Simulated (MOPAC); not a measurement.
# MNDO run of C3H4S (SMILES CC#CS)

What is the vertical ionisation energy of C3H4S at MNDO? 

The calculation is run with MOPAC 23.2.5.

5 further runs of the same task are left out: 5 set aside as unsound or not needed.

### Step 1. The molecule

The species is C3H4S (8 atoms), meant as a singlet with charge 0. As SMILES, `CC#CS`. The shape was relaxed beforehand at MNDO.

Bond lengths: C1–C2 1.444 Å, C2–C3 1.202 Å, C3–S4 1.609 Å, C1–H5 1.111 Å, C1–H6 1.111 Å, C1–H7 1.111 Å, S4–H8 1.308 Å. Angles: C1–C2–C3 179.9°, C2–C3–S4 177.7°, C2–C1–H5 110.8°, C2–C1–H6 111.1°, C2–C1–H7 110.9°, C3–S4–H8 100.7°, H5–C1–H6 108.0°, H5–C1–H7 108.0°, H6–C1–H7 107.9°.

### Step 2. Vibrational wavenumbers at MNDO

Input file mol.mop:

```
MNDO FORCE THERMO(298,398,100) THREADS=1 AUX(PRECISION=6)
C3H4S charge 0
CC#CS
C      0.095947 +1     1.361298 +1    -0.488192 +1
C      0.135959 +1     0.019807 +1     0.045383 +1
C      0.170627 +1    -1.096521 +1     0.489463 +1
S      0.277129 +1    -2.578467 +1     1.106936 +1
H      1.121999 +1     1.776091 +1    -0.588662 +1
H     -0.484785 +1     2.038522 +1     0.174521 +1
H     -0.379702 +1     1.374395 +1    -1.492516 +1
H     -0.884091 +1    -3.069834 +1     0.760056 +1
```

Started as:

```sh
mopac mol.mop
```

mol.out:

```text
MOPAC v23.2.5
MNDO CALCULATION RESULTS
[...]
           Empirical Formula: C3 H4 S  =     8 atoms
      MOLECULAR POINT GROUP   :   C1
[...]
 DIPOLE           X         Y         Z       TOTAL
 POINT-CHG.     0.422     0.308     0.104     0.533
 HYBRID        -1.229    -1.233    -0.470     1.803
 SUM           -0.807    -0.926    -0.366     1.281
          GRADIENT NORM =   0.06047
[...]
          ZERO POINT ENERGY      37.606 KCAL/MOL
[...]
 FREQUENCY            59.66         C 1 -- H 7         +33.4% (596.3%)      0.0%
[...]
 FREQUENCY           219.24         C 1 -- C 2         +28.9% (237.9%)      0.0%
[...]
 FREQUENCY          2962.72         S 4 -- H 8         +99.8% ( 99.9%)    100.0%
[...]
 FREQUENCY          3254.22         C 1 -- H 6         +59.7% ( 79.4%)     98.8%
[...]
 FREQUENCY          3255.99         C 1 -- H 5         +61.6% ( 80.7%)     99.0%
[...]
 FREQUENCY          3332.44         C 1 -- H 5         +34.1% ( 56.5%)     96.2%
[...]
   TEMP. (K)   PARTITION FUNCTION   H.O.F.    ENTHALPY  HEAT CAPACITY ENTROPY
                                   KCAL/MOL   CAL/MOLE    CAL/K/MOL  CAL/K/MOL
 298.00  VIB.     0.1172D+02                  1588.1998    10.2171    10.2214
         ROT.     0.3671D+05                   888.2803     2.9808    23.8679
         INT.     0.4304D+06                  2476.4801    13.1980    34.0894
         TRA.     0.5922D+27                  1480.4672     4.9680    38.7417
         TOT.                       35.525    3956.9473    18.1660    72.8311
 298.00  VIB.     0.1172D+02                  1588.1998    10.2171    10.2214
         ROT.     0.3671D+05                   888.2803     2.9808    23.8679
[...]
           FORCE CONSTANT IN CARTESIAN COORDINATES (Millidynes/A)
    ATOM   CHEMICAL       X               Y               Z
   NUMBER   SYMBOL  FORCE CONSTANT  FORCE CONSTANT  FORCE CONSTANT
      1       C       10.382666        8.767722        8.745158
      2       C       24.749029        1.856486        1.755152
      3       C       23.568074        1.491727        1.139580
      4       S        7.692276        4.814366        0.845636
      5       H        1.469207        5.308774        0.679737
      6       H        1.494351        1.893700        4.071762
      7       H        1.480507        1.768536        4.210302
      8       H        0.810430        4.179863        0.608264
[...]
 * JOB ENDED NORMALLY *
[...]
```

Wall time 0.06 s (1 thread of Intel Xeon 6975P-C (Granite Rapids), shared host).

### Step 3. The doublet cation: the energy at MNDO

Input file run.mop:

```
MNDO DOUBLET CHARGE=1 DISP 1SCF AUX(PRECISION=9) THREADS=1


C      0.095947 +1     1.361298 +1    -0.488192 +1
C      0.135959 +1     0.019807 +1     0.045383 +1
C      0.170627 +1    -1.096521 +1     0.489463 +1
S      0.277129 +1    -2.578467 +1     1.106936 +1
H      1.121999 +1     1.776091 +1    -0.588662 +1
H     -0.484785 +1     2.038522 +1     0.174521 +1
H     -0.379702 +1     1.374395 +1    -1.492516 +1
H     -0.884091 +1    -3.069834 +1     0.760056 +1
```

Started as:

```sh
mopac run.mop
```

run.out:

```text
MOPAC v23.2.5
MNDO CALCULATION RESULTS
[...]
           Empirical Formula: C3 H4 S  =     8 atoms
      MOLECULAR POINT GROUP   :   C1
[...]
     SCF FIELD WAS ACHIEVED
[...]
                              SUM =        240.56130 KCAL/MOL = FINAL HEAT OF FORMATION
          TOTAL ENERGY            =       -658.85586 EV
          ELECTRONIC ENERGY       =      -1822.74838 EV
          CORE-CORE REPULSION     =       1163.89251 EV
          COSMO AREA              =        112.61 SQUARE ANGSTROMS
          COSMO VOLUME            =         94.42 CUBIC ANGSTROMS
          IONIZATION POTENTIAL    =         16.195285 EV
          ALPHA SOMO LUMO (EV)    =        -16.195 -5.378
          BETA  SOMO LUMO (EV)    =        -16.698 -8.490
          NO. OF ALPHA ELECTRONS  =         11
          NO. OF BETA  ELECTRONS  =         10
          MOLECULAR WEIGHT        =         72.1246         POINT GROUP:  C1
[...]
                             CARTESIAN COORDINATES
   1    C        0.095947000     1.361298000    -0.488192000
   2    C        0.135959000     0.019807000     0.045383000
   3    C        0.170627000    -1.096521000     0.489463000
   4    S        0.277129000    -2.578467000     1.106936000
   5    H        1.121999000     1.776091000    -0.588662000
   6    H       -0.484785000     2.038522000     0.174521000
   7    H       -0.379702000     1.374395000    -1.492516000
   8    H       -0.884091000    -3.069834000     0.760056000
           Empirical Formula: C3 H4 S  =     8 atoms
      MOLECULAR POINT GROUP   :   C1
[...]
              NET ATOMIC CHARGES AND DIPOLE CONTRIBUTIONS
  ATOM NO.   TYPE          CHARGE      No. of ELECS.   s-Pop       p-Pop
    1          C           0.041604        3.9584     1.19696     2.76143
    2          C           0.274612        3.7254     1.23164     2.49375
    3          C          -0.498683        4.4987     1.23901     3.25967
    4          S           0.954109        5.0459     1.82475     3.22114
    5          H           0.073438        0.9266     0.92656
    6          H           0.080082        0.9199     0.91992
    7          H           0.074175        0.9258     0.92582
    8          H           0.000662        0.9993     0.99934
 DIPOLE           X         Y         Z       TOTAL
 POINT-CHG.     0.259    -1.866     0.869     2.075
 HYBRID        -1.150     0.691    -0.797     1.561
 SUM           -0.891    -1.175     0.072     1.476
[...]
                    (S**2)  =    0.794141
[...]
 * JOB ENDED NORMALLY *
[...]
```

Wall time 0.04 s (1 thread of Intel Xeon 6975P-C (Granite Rapids), shared host).

### Step 4. Outcome

At MNDO:

| quantity | value |
| --- | --- |
| run 2, MNDO: heat of formation | 35.5 kcal/mol |
| run 2, MNDO: lowest harmonic wavenumber | 60 cm⁻¹ |
| run 2, MNDO: highest harmonic wavenumber | 3332 cm⁻¹ |
| run 2, MNDO: zero-point energy | 157.3 kJ/mol |
| doublet cation: total energy | -24.21251 Eh |
| doublet cation: HOMO energy (over α and β) | -16.20 eV |
| doublet cation: LUMO energy (over α and β) | -8.49 eV |
| doublet cation: heat of formation | 240.6 kcal/mol |
| doublet cation: ⟨S²⟩ | 0.794 |
| vertical ionisation energy (to the doublet cation) | 8.891 eV |

What this shows: Removing an electron at fixed nuclei costs 8.89 eV (858 kJ/mol). All 18 modes (run 2, MNDO) are real, so the shape is a minimum at this level.
